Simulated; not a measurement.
Consider the substitution at a C–S bond: `N/C=C(/F)S` + NH₃ → `N/C=C(\N)F` + H₂S.

Program: an electronic-structure code. Geometries: PBE0-D4/def2-TZVP. ΔE: electronic, gas phase. CBS: MP2 limit from def2 TZ/QZ plus the TZ coupled-cluster correction, frozen cores. This one scheme is used for every species. Double bonds are as drawn, so ΔE can hold a change between cis and trans. Functionals use def2-TZVPP. B3LYP here is the variant with VWN-RPA as its local correlation; programs differ in this. Each species was taken in one conformer, which may not be the lowest.

```csv
level,ΔE (kcal/mol),difference from CCSD(T)/CBS
r2SCAN-D4,0.7,0.4
PBE0-D4,0.1,-0.2
B3LYP-D4,0.1,-0.2
B2PLYP,-0.3,-0.6
PBE,0.6,0.3
r2SCAN,0.6,0.3
B3LYP,-0.8,-1.1
HF/def2-TZVPP,-3.5,-3.8
SCS-MP2/def2-TZVPP,-0.2,-0.5
CCSD(T)/def2-TZVPP,-0.9,-1.2
HF/def2-QZVPP,-3.3,-3.6
MP2/def2-QZVPP,1.3,1.0
SCS-MP2/def2-QZVPP,0.5,0.2
HF/CBS(def2),-3.3,-3.6
MP2/CBS(def2),1.8,1.5
CCSD/CBS(def2),-0.5,-0.8
CCSD(T)/CBS,0.3,0
```

Largest T1 diagnostic among the species: 0.013.

From PBE to PBE0 (25 % exact exchange), in def2-TZVPP and without D4, ΔE moves by −0.9 kcal/mol. The D4 term adds +0.8 kcal/mol with B3LYP and +0.4 kcal/mol with PBE0; it sums over pairs of atoms, weighted by their polarisabilities, and B3LYP, whose exchange is more repulsive, gets the larger term.

CCSD(T)/CBS has its own doubt, a few kJ/mol and more with outer-core shells, so smaller differences from it don't rank the levels.

Wall times of runs on species here (3 to 10 atoms): PBE0-D4/def2-TZVPP single point (4 runs), 0.25 to 4.4 s each; CCSD(T)/def2-TZVPP single point (4 runs), 0.3 s to 3.5 min each. They ran on 2 to 4 threads of various AMD EPYC and Arm Neoverse processors (where recorded). Some hosts were shared with other jobs. The program was a development build.
